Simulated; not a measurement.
in.yaml

```yaml
crystal:
  periodic: [false, false, false]
  atoms:
    - {symbol: N, position_ang: [-2.679661, -0.005881, -0.009153]}
    - {symbol: H, position_ang: [-2.976941, 0.961952, -0.009152]}
    - {symbol: H, position_ang: [-2.976940, -0.408181, 0.871107]}
    - {symbol: H, position_ang: [-1.070661, -0.005881, -0.009153]}
    - {symbol: Br, position_ang: [0.558339, -0.005880, -0.009153]}
basis:
  gaussian: {orbitals: cc-pVDZ}
magnetization: {spin_polarized: false, initial_magnetization: 1}
hamiltonian: {xc: hf}
output: {orbitals: {seedname: orbitals}}
```

```sh
$ dft run in.yaml --threads 1 --pin off --events-out ev --progress --plain --max-ram 2393MiB
```

Log:

```
585 factors; integrals over basis functions are off by at most 1.4e-3 eV
mean field evaluation 1: about -71524.4375 eV, gradient 1.6e1 eV
mean field evaluation 2: about -71524.4377 eV, gradient 1.6e1 eV
mean field evaluation 4: about -71525.6383 eV, gradient 2.4e0 eV
mean field evaluation 8: about -71525.6767 eV, gradient 1.9e-1 eV
mean field evaluation 16: about -71523.2104 eV, gradient 1.0e1 eV
mean field evaluation 32: about -71522.5018 eV, gradient 2.6e0 eV
mean field -71525.67909912 eV, -2628.5202250460 hartree, gradient 2.3e-5 eV, S^2 0.750000; 0 other end points of the search recorded, 0 dependent functions left out
reference -71525.67909912 eV, -2628.5202250460 hartree; 23, 22 occupied and 33, 34 virtual orbitals, 585 factors
Total energy: -71525.67909912 eV, -2628.5202250460 hartree
```

Ran on 1 thread of Arm Neoverse V1, shared host: 1 s wall, 0.19 GiB peak host memory.
